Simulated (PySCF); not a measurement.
Ligand series Pt(CO)3L. Isolated molecules, 0 K electronic values unless said otherwise. One relaxed conformer stands for each flexible species; it need not be the lowest. Multiplicities are imposed; where one is given, others were not computed. Strings in code marks are SMILES.

Method: TPSSh-D3(BJ)/def2-TZVP // TPSS-D3(BJ)/def2-SVP in PySCF. 

```csv
species,HOMO (eV),LUMO (eV)
L = CO ([Pt(CO)4]),-7.15,-1.68
L = C2H4 ([Pt(CO)3(C2H4)]),-6.49,-1.95
ligand removed ([Pt(CO)3]),-7.19,-3.33
free ligand NH3 (`N`),-6.91,–
free ligand H2O,-7.84,–
free ligand CH3CN (`CC#N`),-8.61,–
free ligand H2S (`S`),-6.81,–
free ligand O(CH3)2 (`COC`),-6.58,–
```
